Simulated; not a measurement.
Coupled-cluster diagnostics for C₄⁻.

Geometry of the doublet (PBE-D4/def2-TZVPD):

Cartesian coordinates in Å:
```
C -0.498 0.098 -0.528
C 0.498 -0.098 0.528
C 0.533 -0.926 -0.674
C -0.533 0.926 0.674
```

Correlated methods freeze 4 core orbitals. Another isomer (doublet) lies 1.31 eV lower at PBE0-D4/def2-TZVPD; other spin states weren't run for this one.

Question: Estimate the CCSD(T) correlation energy, the shares of MP2 and (T), T1 and the reference's ⟨S²⟩ for: charge -1, doublet, own geometry in def2-TZVPPD; and the rough time on 4 threads of Arm Neoverse V1 on a shared host.

Answer: 
```json
{"state": "charge -1, doublet, own geometry", "basis": "def2-TZVPPD", "correlation (eV)": "-16.861", "MP2 share (%)": "92.3", "(T) share (%)": "6.4", "T1": "0.023", "⟨S²⟩ (pure)": "0.82 (0.75)", "wall time": "13 s"}
```
Customary marks for T1 are 0.02 (closed shells), 0.045 (open shells) and about 0.05 (3d metals). T1 exceeds 0.02 in 1 of 1 rows and 0.045 in 0; the higher it lies, the less the single-reference result can be trusted.
